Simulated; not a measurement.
Related cells compared by their volume per atom.

Cell A: HgTe (zinc blende, F-43m), 2 atoms in the cell, k-point mesh 10×10×10 on the run's own vectors.
```
HgTe
1.0
    0.00000     3.27307     3.27307
    3.27307     0.00000     3.27307
    3.27307     3.27307     0.00000
Hg Te
1 1
Direct
  0.00000   0.00000   0.00000
  0.25000   0.25000   0.25000
```

Cell B: HgTe (P3₂21), 6 atoms in the cell; this is a cell whose start was taken from, or built on, an entry of a structure database, and that this text hasn't matched to a measured one, k-point mesh 12×12×4 on the run's own vectors.
```xyz
6
Lattice="4.5222 0.0000 0.0000 -2.2611 3.9164 0.0000 0.0000 0.0000 10.2529" Properties=species:S:1:pos:R:3 pbc="T T T"
Hg     1.4741     2.5532     0.0000
Hg     1.5741     0.0000     6.8353
Hg     3.7352     1.3632     3.4176
Te     1.2297     2.1299     5.1265
Te     2.0628     0.0000     1.7088
Te    -1.0314     1.7864     8.5441
```

Computed with an electronic-structure code (plane waves, PAW), its PAW set soft_1. Each column's cells are at rest at that level. The structures are the rest points that the relaxations reached, not proven lowest. The meshes named are those of the closing points.

Values (Å³):

```csv
system,PBE+D3(BJ),r2SCAN+D4 (own geometry)
A,35.06,35.06
B,30.26,31.50
```

With PBE+D3(BJ) the value of A exceeds that of B by 4.8 Å³. With r2SCAN+D4 (own geometry) the value of A exceeds that of B by 3.56 Å³.

The program is a first-principles code.
